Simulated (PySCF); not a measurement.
Ligand series Mo(CO)5L. Gas-phase values, no solvent. One relaxed conformer stands for each flexible species; it need not be the lowest. Multiplicities are imposed; where one is given, others were not computed. Strings in code marks are SMILES.

A: L = N2 ([Mo(CO)5(N2)])
B: free ligand NH3 (`N`)
C: L = C2H4 ([Mo(CO)5(C2H4)])
D: free ligand pyridine (`n1ccccc1`)
E: free ligand O(CH3)2 (`COC`)
F: free ligand H2S (`S`)

**Question.** Put the candidates in order of HOMO–LUMO gap, lowest first, for TPSSh-D3(BJ)/def2-TZVP // BP86-D3(BJ)/def2-SVP (PySCF 2.14.0).

**Answer.** A (3.97 eV), C (4.03 eV), D (5.30 eV), F (6.79 eV), B (7.58 eV), E (7.71 eV)
